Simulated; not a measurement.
Molecule: cyanoethylene, C3H3N, net charge 0, singlet state. SMILES: C(#N)C=C
Coordinates optimised at B3LYP-D3(BJ)/def2-TZVP:
```xyz
7

C     -0.1624    -1.6316     0.0047
C      0.5687    -0.5193    -0.0022
C     -0.0050     0.7858    -0.0018
H     -1.2435    -1.6002     0.0112
H      0.3125    -2.6029     0.0041
H      1.6516    -0.5573    -0.0087
N     -0.4469     1.8501    -0.0016
```
Charge 0, spin multiplicity 1.

Wanted: atomisation energy, in kcal/mol. Set-up: dispersion terms only where a functional's name holds one; UHF or UKS for open shells; spin-orbit terms left out; atomisation electronic, to ground-state atoms; non-relativistic. Ab initio and DFT rows: single points at B3LYP-D3(BJ) geometries. The Hartree-Fock reference of C=CC#N is unstable towards a lower, spin-broken solution.

```json
[
 {"species": "C=CC#N", "coefficient": "-1", "E at HF/3-21G, Eh": "-168.81956", "E at PBE0/def2-TZVPD, Eh": "-170.68493"},
 {"species": "C atom", "coefficient": "+3", "E at HF/3-21G, Eh": "-37.48107", "E at PBE0/def2-TZVPD, Eh": "-37.80543"},
 {"species": "H atom", "coefficient": "+3", "E at HF/3-21G, Eh": "-0.49620", "E at PBE0/def2-TZVPD, Eh": "-0.50104"},
 {"species": "N atom", "coefficient": "+1", "E at HF/3-21G, Eh": "-54.10539", "E at PBE0/def2-TZVPD, Eh": "-54.54388"}
]
```

 1 Eh = 627.5095 kcal/mol.

Compute it at each level from the table.


- HF/3-21G: the sum of coefficient times E is 0.78236 Eh, or 490.94 kcal/mol. Result: 490.9 kcal/mol.
- PBE0/def2-TZVPD: the sum of coefficient times E is 1.22164 Eh, or 766.59 kcal/mol. Result: 766.6 kcal/mol.
